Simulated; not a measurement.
LuIO: computed property card

LuIO:
```cif
data_I2Lu2O2
_chemical_formula_sum 'Lu2 I2 O2'
_space_group_name_H-M_alt 'P 1'
_space_group_IT_number 1
_cell_length_a 3.84823
_cell_length_b 3.84823
_cell_length_c 9.29177
_cell_angle_alpha 90.000
_cell_angle_beta 90.000
_cell_angle_gamma 90.000
loop_
_space_group_symop_operation_xyz
  'x, y, z'
loop_
_atom_site_label
_atom_site_type_symbol
_atom_site_fract_x
_atom_site_fract_y
_atom_site_fract_z
_atom_site_occupancy
Lu1 Lu 0.00000 0.50000 0.38576 1
Lu2 Lu 0.50000 0.00000 0.61424 1
I1 I 0.50000 0.00000 0.18250 1
I2 I 0.00000 0.50000 0.81750 1
O1 O 0.00000 0.00000 0.50000 1
O2 O 0.50000 0.50000 0.50000 1
```

Space group P4/nmm (No. 129); conventional cell a = b = 3.848 Å, c = 9.292 Å, α = β = γ = 90.00°.

Method: r²SCAN+D4 in a plane-wave PAW code. The cell and atoms are relaxed at this level. Other levels are named where they apply.

**Cell and energy**

- Volume per atom = 22.93 Å³
- Density = 7.67 g/cm³
- Formation energy from the elements (no fitted shifts) = -2.93 eV/atom

**Electronic structure**

- Band gap = 3.67 eV (indirect)
- Valence-band maximum = on the Γ–X line, 79 % of the way from Γ
- Conduction-band minimum = at M
- Smallest direct gap on the standard path = 4.09 eV
- Hole effective mass = 0.24, 2.5, 4.2 mₑ (principal values)
- Gap with spin–orbit coupling = 3.49 eV

Measured values beside these (the calculation is for a static lattice, so differences also hold thermal and zero-point effects unless the basis says static lattice):

| quantity | measured | r²SCAN+D4 | basis and source |
|---|---|---|---|
| V (Å³/atom) | 22.80 | 22.93 | room temperature; 293 K; as given in COD 2216822: Acta Crystallographica Section E 63, i193 (2007) |

A phase with this formula and space group has been measured at room temperature (as given in COD 2216822: Acta Crystallographica Section E 63, i193 (2007)). The cell was relaxed with r²SCAN+D4 under the symmetry of its start; whether a distortion lowers the energy is not shown. The references are the lowest solids computed at this level, not always the standard phases (solids in place of the gases). Spin–orbit coupling is left out wherever it is not named.

Potentials: the later of the program's two PAW sets.
